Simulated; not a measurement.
Job for the program: R-B3LYP/def2-TZVPPD on NH3 (SMILES N) with ghost functions, monomers drawn apart or pushed together. Files ending in .json are basis or fitting sets from the Basis Set Exchange.

Input:
```yaml
crystal:
  periodic: [false, false, false]
  atoms:
    - {symbol: N, position_ang: [0.21423587, 1.04258529, 4.92467613]}
    - {symbol: H, position_ang: [0.24736365, 0.33040777, 5.64512180]}
    - {symbol: H, position_ang: [0.84336046, 1.79174732, 5.18971151]}
    - {symbol: H, position_ang: [-0.73022509, 1.41227233, 4.87959924]}
basis:
  gaussian:
    orbitals: def2-TZVPPD.json
    ghost_atoms:
      - {symbol: O, position_ang: [-1.43535024, 0.34289943, 0.81499324]}
      - {symbol: Ge, position_ang: [0.22156485, -0.32738195, 0.64327739]}
      - {symbol: F, position_ang: [0.08598138, -0.82233042, -1.06960587]}
      - {symbol: H, position_ang: [-1.88854647, 0.24213310, -0.03012391]}
      - {symbol: H, position_ang: [0.46127241, -1.67957480, 1.31938387]}
      - {symbol: H, position_ang: [1.34648924, 0.70733802, 0.55929842]}
hamiltonian:
  xc: {name: B3LYP}
scf: {lower_state_search: off}
```

The head of its log:

```
WARN dft: RAYON_NUM_THREADS=1 ignored (pool sized by the plan → 1); use --threads N
Functional definition: B3LYP
these checks for a lower state are left out or cut short: stability, starts, cluster_reference, orbital_swaps, neighbouring_geometries, increment
integrals: 0.20 GiB planned
1254 factors; their error is unknown
mean field: 1.43 GiB planned
mean field evaluation 1: about -1533.4279 eV, gradient 5.9e1 eV
mean field evaluation 2: about -1522.0312 eV, gradient 8.8e1 eV
```

Problem. What total energy does the run end on?

Solution. -56.5903 hartree.
